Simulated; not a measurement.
The input, for the program:

```yaml
crystal:
  periodic: [false, false, false]
  atoms:
    - {symbol: Al, position_ang: [0.000000, 0.005645, 0.705855]}
    - {symbol: N, position_ang: [0.000000, 0.158406, -1.196994]}
    - {symbol: H, position_ang: [0.000000, -2.352392, -2.261148]}
basis:
  gaussian: {orbitals: 6-31G}
magnetization: {spin_polarized: false, initial_magnetization: 3}
correlation: {method: sc_nevpt2, electrons: outside_noble_gas, active_space: {window: {electrons: 7, orbitals: 5}}}
```

```sh
$ dft run in.yaml --threads 1 --pin off --events-out ev --progress --plain --max-ram 2393MiB
```

Log:

```
305 factors; integrals over basis functions are off by at most 1.8e-4 eV
mean field evaluation 1: about -8070.6792 eV, gradient 2.1e1 eV
mean field evaluation 2: about -8070.7071 eV, gradient 2.1e1 eV
mean field evaluation 4: about -8073.3418 eV, gradient 3.7e0 eV
mean field evaluation 8: about -8074.2390 eV, gradient 9.8e-1 eV
mean field evaluation 16: about -8074.2430 eV, gradient 1.9e-1 eV
mean field evaluation 32: about -8063.6633 eV, gradient 2.0e1 eV
mean field evaluation 64: about -8069.6680 eV, gradient 7.2e-4 eV
mean field evaluation 96: about -8074.4882 eV, gradient 9.4e-1 eV
mean field evaluation 128: about -8074.4416 eV, gradient 1.2e0 eV
mean field evaluation 160: about -8073.0808 eV, gradient 6.4e0 eV
mean field evaluation 192: about -8072.4218 eV, gradient 9.1e0 eV
mean field evaluation 224: about -8074.2423 eV, gradient 2.1e-1 eV
mean field evaluation 256: about -8074.2130 eV, gradient 2.7e-1 eV
mean field -8074.75646448 eV, -296.7418268032 hartree, gradient 4.9e-6 eV, S^2 3.750000; 15 other end points of the search recorded, 0 dependent functions left out
reference -8074.75646448 eV, -296.7418268032 hartree; 12, 9 occupied and 12, 15 virtual orbitals, 305 factors
state -8074.75660643 eV, -296.7418320198 hartree
state -8074.75660643 eV, -296.7418320198 hartree; corrected -8076.64873035 eV, -296.8113662911 hartree
WARN: 2 active orbitals are nearly empty or full. The corrections depend on them more than the energy does, and are more stable in an active space without them
Total energy: -8076.64873035 eV, -296.8113662911 hartree
```

Natural occupations: 2.0000 2.0000 1.0000 1.0000 1.0000.

Ran on 1 thread of Arm Neoverse V2, shared host: 0.84 s wall, 0.14 GiB peak host memory.
